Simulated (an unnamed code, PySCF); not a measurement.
Complex: H2O (SMILES O) (first 3 atoms) with C2H2 (SMILES C#C); geometry from B3LYP-D3(BJ)/def2-TZVP, rigid monomers moved along the line of their centres of mass till O1···H6 is 1.94 Å.
(charge 0, multiplicity 1):
```csv
atom,x (Å),y (Å),z (Å)
O,0.0845,-0.3113,-0.1099
H,0.9437,-0.1383,-0.5090
H,-0.5401,0.2448,-0.5874
C,-0.0410,-0.1350,2.8872
C,-0.0742,0.0106,4.0762
H,-0.0097,-0.2582,1.8252
H,-0.1048,0.1354,5.1308
```

Monomers are frozen at their geometry in the pair; levels with a basis set take the counterpoise correction. Rows marked so take none.

Rows in 3-21G, STO-3G carry no dispersion term and start afresh at each structure.

The values were computed with the unnamed code (Gaussian orbitals); PySCF for 3-21G rows, STO-3G rows. Each number belongs to the level named beside it.

Question: One of these levels gives -8.18 kcal/mol for the interaction energy. Name it.
A) B3LYP/def2-TZVPPD
B) HF/STO-3G (no counterpoise)
C) HF/3-21G (no counterpoise)
D) B3LYP/3-21G (no counterpoise)

Answer: C, HF/3-21G (no counterpoise). The others give -3.80 (HF/STO-3G (no counterpoise)), -11.10 (B3LYP/3-21G (no counterpoise)), -1.43 (B3LYP/def2-TZVPPD)

The unnamed code is a first-principles code.
